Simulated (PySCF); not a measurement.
PySCF input file for hydrogen chloride (ClH), SMILES Cl, M06-2X/def2-TZVPD. Coordinates come from a B3LYP-D3(BJ)/def2-TZVPD optimisation.

```python
import numpy as np
from pyscf import gto, scf, dft, lo
from pyscf.data import radii
from pyscf.prop.polarizability import rks as pol

mol = gto.M(
    atom='''
    Cl    0.00000000    0.00000000   -0.07125366
    H     0.00000000    0.00000000    1.21131227
    ''',
    basis='def2-TZVPD',
    charge=0,
    spin=0,
    symmetry=True,
    symmetry_subgroup='C2v',
    max_memory=1600,
    verbose=4,
)
mf = dft.RKS(mol, xc='m06-2x').density_fit(auxbasis='def2-universal-jkfit')
mf.grids.level = 4
mf.conv_tol = 1e-10
mf.max_cycle = 100
mf.kernel()
mf.analyze()

# [left out here: the lines that compute and print the populations, bond orders and multipoles]
```

Log of the run:

```
PySCF version 2.14.0

[INPUT] verbose = 4
[INPUT] num. atoms = 2
[INPUT] num. electrons = 18
[INPUT] charge = 0
[INPUT] spin (= nelec alpha-beta = 2S) = 0
[INPUT] symmetry True subgroup C2v
[INPUT] Mole.unit = angstrom
[INPUT] Symbol           X                Y                Z      unit          X                Y                Z       unit  Magmom
[INPUT]  1 Cl     0.000000000000   0.000000000000  -0.071253660000 AA    0.000000000000   0.000000000000  -0.134649902773 Bohr   0.0
[INPUT]  2 H      0.000000000000   0.000000000000   1.211312270000 AA    0.000000000000   0.000000000000   2.289048441625 Bohr   0.0

nuclear repulsion = 7.01407418926215
point group symmetry = Coov, use subgroup C2v
symmetry origin: [0.00000000e+00 0.00000000e+00 5.24923927e-09]
symmetry axis x: [1. 0. 0.]
symmetry axis y: [0. 1. 0.]
symmetry axis z: [0. 0. 1.]
num. orbitals of irrep A1 = 25
num. orbitals of irrep A2 = 4
num. orbitals of irrep B1 = 13
num. orbitals of irrep B2 = 13
number of shells = 21
number of NR pGTOs = 83
number of NR cGTOs = 55
basis = def2-TZVPD
ecp = {}


[settings echo left out]
init E= -460.72751172766
HOMO (B2) = -0.410590034829896  LUMO (A1) = -0.0027114918586939  gap/eV = 11.09894
cycle= 1 E= -460.785323438732  delta_E= -0.0578  |g|= 0.202  |ddm|= 0.722
HOMO (B1) = -0.373781314927689  LUMO (A1) = 0.00409562723210044  gap/eV = 10.28256
cycle= 2 E= -460.793452104742  delta_E= -0.00813  |g|= 0.154  |ddm|= 0.288
HOMO (B2) = -0.400648516294757  LUMO (A1) = 0.0112997761397828  gap/eV = 11.20968
cycle= 3 E= -460.79941917437  delta_E= -0.00597  |g|= 0.0123  |ddm|= 0.118
HOMO (B2) = -0.400631770713773  LUMO (A1) = 0.0129902889532616  gap/eV = 11.25523
cycle= 4 E= -460.799445418487  delta_E= -2.62e-05  |g|= 0.0021  |ddm|= 0.00647
HOMO (B2) = -0.400377305839733  LUMO (A1) = 0.0131635831831538  gap/eV = 11.25302
cycle= 5 E= -460.799447830653  delta_E= -2.41e-06  |g|= 0.000276  |ddm|= 0.00221
HOMO (B2) = -0.400387100447498  LUMO (A1) = 0.0131495099483736  gap/eV = 11.25290
cycle= 6 E= -460.799447870058  delta_E= -3.94e-08  |g|= 4.53e-05  |ddm|= 0.000274
HOMO (B2) = -0.400393075375337  LUMO (A1) = 0.0131456082331916  gap/eV = 11.25296
cycle= 7 E= -460.799447871049  delta_E= -9.91e-10  |g|= 1.46e-05  |ddm|= 6.06e-05
HOMO (B2) = -0.400389749630213  LUMO (A1) = 0.0131468134764248  gap/eV = 11.25290
cycle= 8 E= -460.7994478711  delta_E= -5.09e-11  |g|= 2.16e-06  |ddm|= 1.34e-05
HOMO (B2) = -0.400390581241036  LUMO (A1) = 0.0131465201227243  gap/eV = 11.25292
Extra cycle  E= -460.7994478711  delta_E= -2.27e-13  |g|= 1.21e-06  |ddm|= 3.36e-06
converged SCF energy = -460.7994478711
**** SCF Summaries ****
Total Energy =                        -460.799447871099801
Nuclear Repulsion Energy =               7.014074189262145
One-electron Energy =                 -649.994852007101599
Two-electron Energy =                  182.181329946739680
Two-electron Coulomb Energy =          210.776827537688519
DFT Exchange-Correlation Energy =      -28.595497590948838
HOMO-LUMO gap [eV] =                    11.252917698801138
Wave-function symmetry = A1
occupancy for each irrep:     A1   A2   B1   B2
                               5    0    2    2
**** MO energy ****
MO #1 (A1 #1), energy= -102.652827226855 occ= 2
MO #2 (A1 #2), energy= -9.81607328263853 occ= 2
MO #3 (A1 #3), energy= -7.53803688430814 occ= 2
MO #4 (B1 #1), energy= -7.53292086969069 occ= 2
MO #5 (B2 #1), energy= -7.5329208696907 occ= 2
MO #6 (A1 #4), energy= -0.942196801005387 occ= 2
MO #7 (A1 #5), energy= -0.537922692332533 occ= 2
MO #8 (B1 #2), energy= -0.400390581241041 occ= 2
MO #9 (B2 #2), energy= -0.400390581241036 occ= 2
MO #10 (A1 #6), energy= 0.0131465201227243 occ= 0
MO #11 (A1 #7), energy= 0.0498228517979307 occ= 0
MO #12 (B1 #3), energy= 0.055246862843024 occ= 0
MO #13 (B2 #3), energy= 0.0552468628430258 occ= 0
MO #14 (A1 #8), energy= 0.0994023583382813 occ= 0
MO #15 (B1 #4), energy= 0.168821770882412 occ= 0
MO #16 (B2 #4), energy= 0.168821770882413 occ= 0
MO #17 (A2 #1), energy= 0.211242774116152 occ= 0
MO #18 (A1 #9), energy= 0.21124315347349 occ= 0
MO #19 (A1 #10), energy= 0.259169554723442 occ= 0
MO #20 (A1 #11), energy= 0.26047997482487 occ= 0
MO #21 (B1 #5), energy= 0.301575299604659 occ= 0
MO #22 (B2 #5), energy= 0.301575299604652 occ= 0
MO #23 (A1 #12), energy= 0.449529881362707 occ= 0
MO #24 (B1 #6), energy= 0.529529352963536 occ= 0
MO #25 (B2 #6), energy= 0.529529352963534 occ= 0
MO #26 (A1 #13), energy= 0.592429875024536 occ= 0
MO #27 (B1 #7), energy= 0.625469148601466 occ= 0
MO #28 (B2 #7), energy= 0.625469148601468 occ= 0
MO #29 (A2 #2), energy= 0.640160947936184 occ= 0
MO #30 (A1 #14), energy= 0.640161819249037 occ= 0
MO #31 (A1 #15), energy= 0.787793300369579 occ= 0
MO #32 (A1 #16), energy= 1.11136674415286 occ= 0
MO #33 (B1 #8), energy= 1.56035185866183 occ= 0
MO #34 (B2 #8), energy= 1.56035185866183 occ= 0
MO #35 (A1 #17), energy= 1.8654706460189 occ= 0
MO #36 (A2 #3), energy= 1.94463131439105 occ= 0
MO #37 (A1 #18), energy= 1.94463749916905 occ= 0
MO #38 (B1 #9), energy= 1.95619757223958 occ= 0
MO #39 (B2 #9), energy= 1.95619757223957 occ= 0
MO #40 (A1 #19), energy= 2.00521531187164 occ= 0
MO #41 (A2 #4), energy= 2.09614123949854 occ= 0
MO #42 (A1 #20), energy= 2.09614403449993 occ= 0
MO #43 (B1 #10), energy= 2.11994037313048 occ= 0
MO #44 (B2 #10), energy= 2.11994037313049 occ= 0
MO #45 (B1 #11), energy= 2.3071479894366 occ= 0
MO #46 (B2 #11), energy= 2.30714798943657 occ= 0
MO #47 (A1 #21), energy= 2.38886976624407 occ= 0
MO #48 (B1 #12), energy= 2.49699870260455 occ= 0
MO #49 (B2 #12), energy= 2.49699870260454 occ= 0
MO #50 (A1 #22), energy= 2.65209453975782 occ= 0
MO #51 (A1 #23), energy= 3.40735434539606 occ= 0
MO #52 (B1 #13), energy= 10.8409074631227 occ= 0
MO #53 (B2 #13), energy= 10.8409074631227 occ= 0
MO #54 (A1 #24), energy= 10.9783136760356 occ= 0
MO #55 (A1 #25), energy= 25.3673938102136 occ= 0
 ** Mulliken pop on meta-lowdin orthogonal AOs  **
 ** Mulliken pop  **
pop of  0 Cl 1s           1.99999
pop of  0 Cl 2s           1.99975
pop of  0 Cl 3s           1.85379
pop of  0 Cl 4s           0.00351
pop of  0 Cl 5s           0.00050
pop of  0 Cl 6s           0.00007
pop of  0 Cl 2px          1.99998
pop of  0 Cl 2py          1.99998
pop of  0 Cl 2pz          1.99997
pop of  0 Cl 3px          1.99536
pop of  0 Cl 3py          1.99536
pop of  0 Cl 3pz          1.32593
pop of  0 Cl 4px          0.00003
pop of  0 Cl 4py          0.00003
pop of  0 Cl 4pz          0.00827
pop of  0 Cl 5px          0.00004
pop of  0 Cl 5py          0.00004
pop of  0 Cl 5pz          0.00008
pop of  0 Cl 6px          0.00017
pop of  0 Cl 6py          0.00017
pop of  0 Cl 6pz          0.00002
pop of  0 Cl 7px          0.00006
pop of  0 Cl 7py          0.00006
pop of  0 Cl 7pz          0.00001
pop of  0 Cl 3dxy         0.00000
pop of  0 Cl 3dyz         0.00203
pop of  0 Cl 3dz^2        0.01445
pop of  0 Cl 3dxz         0.00203
pop of  0 Cl 3dx2-y2      0.00000
pop of  0 Cl 4dxy         0.00000
pop of  0 Cl 4dyz         0.00023
pop of  0 Cl 4dz^2        0.00012
pop of  0 Cl 4dxz         0.00023
pop of  0 Cl 4dx2-y2      0.00000
pop of  0 Cl 5dxy         0.00000
pop of  0 Cl 5dyz         0.00003
pop of  0 Cl 5dz^2        0.00011
pop of  0 Cl 5dxz         0.00003
pop of  0 Cl 5dx2-y2      0.00000
pop of  0 Cl 4f-3         0.00000
pop of  0 Cl 4f-2         0.00000
pop of  0 Cl 4f-1         0.00029
pop of  0 Cl 4f+0         0.00098
pop of  0 Cl 4f+1         0.00029
pop of  0 Cl 4f+2         0.00000
pop of  0 Cl 4f+3         0.00000
pop of  1 H 1s            0.77252
pop of  1 H 2s            0.01391
pop of  1 H 3s            0.00227
pop of  1 H 2px           0.00177
pop of  1 H 2py           0.00177
pop of  1 H 2pz           0.00279
pop of  1 H 3px           0.00000
pop of  1 H 3py           0.00000
pop of  1 H 3pz           0.00096
 [note: PySCF takes these on meta-Lowdin orbitals]
 ** Mulliken atomic charges  **
charge of    0Cl =     -0.20401
charge of    1H =      0.20401
Dipole moment(X, Y, Z, Debye):  0.00000,  0.00000,  1.12528
Mulliken charges [-0.2686  0.2686] spin [0. 0.]
lowdin charges [ 0.2454 -0.2454] spin [0. 0.]
meta_lowdin charges [-0.204  0.204] spin [0. 0.]
IAO charges [-0.2109  0.2109] spin [0. 0.]
bond order Cl1-H2: Mayer 0.977, Wiberg (Lowdin) 1.761
dipole / D [0.     0.     1.1253] traceless quadrupole (Buckingham) / D A [[-1.8474  0.      0.    ]
 [ 0.     -1.8474  0.    ]
 [ 0.      0.      3.6949]]
ESP charges [-0.231  0.231]
Isotropic polarizability 17.4671074029
Polarizability anisotropy 1.54702633997
```

The run converged.

Cost: roughly 7 core-seconds.
